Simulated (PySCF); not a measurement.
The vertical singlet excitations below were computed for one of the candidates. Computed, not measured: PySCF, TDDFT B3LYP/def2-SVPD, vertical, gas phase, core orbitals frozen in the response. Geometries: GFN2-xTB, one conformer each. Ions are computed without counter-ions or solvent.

```tsv
state	E (eV)	f	main configurations (H = HOMO, L = LUMO)
S1	7.03	0.018	H-1→L (94%)
S2	7.12	0.012	H→L (90%)
S3	7.48	0.0030	H-2→L (94%)
S4	8.05	0.028	H-3→L (87%)
S5	8.23	0.0038	H→L+1 (87%)
S6	8.29	0.0032	H-4→L (94%)
S7	8.35	0.015	H→L+2 (73%), H-1→L+1 (13%)
S8	8.38	0.021	H-1→L+1 (78%), H→L+2 (17%)
```

Triplets computed (Tamm–Dancoff): 6.39, 6.74, 7.27 eV.

Orbital energies (eV): HOMO-3 -14.93, HOMO-2 -14.45, HOMO-1 -14.04, HOMO -13.96, LUMO -5.88, LUMO+1 -4.69, LUMO+2 -4.55.

Question: Which candidate is it? All have the formula [C4H10P]+.
A. `C[C@@H]1CC[PH2+]1`
B. `C[P+]1(C)CC1`
C. `C=C[PH+](C)C`

Answer: A. Its S1, at 7.03 eV, is the lowest among the candidates; the nearest of the others has S1 at 7.32 eV. S1 is HOMO-1→LUMO (94%). Löwdin shares by element: HOMO carbon 48% or more, phosphorus 15% (atoms not listed hold the other 37%); LUMO phosphorus 42%, carbon 26% or more, hydrogen 11% or more (atoms not listed hold the other 21%). At the same level the other candidates give, for their lowest levels:
- `C=C[PH+](C)C`: 7.32 eV (f 0.471); 7.42 eV (f 0.002); 7.75 eV (f 0.001); 7.87 eV (f 0.004); 8.41 eV (f 0.017); T1 4.42 eV; HOMO -12.92, LUMO -5.71 eV
- `C[P+]1(C)CC1`: 8.09 eV (f 0.148); 8.12 eV (f 0.004); 8.30 eV (f 0.003); 8.40 eV (f 0.000); 8.77 eV (f 0.003); T1 6.44 eV; HOMO -13.35, LUMO -4.68 eV

Time and hardware: 3 timed runs behind this (TDDFT B3LYP/def2-SVPD; inputs of 15 atoms) took 26 to 57 s of wall time each, on one thread of Arm Neoverse V1 (where recorded). Some hosts were shared, so the times are rough.
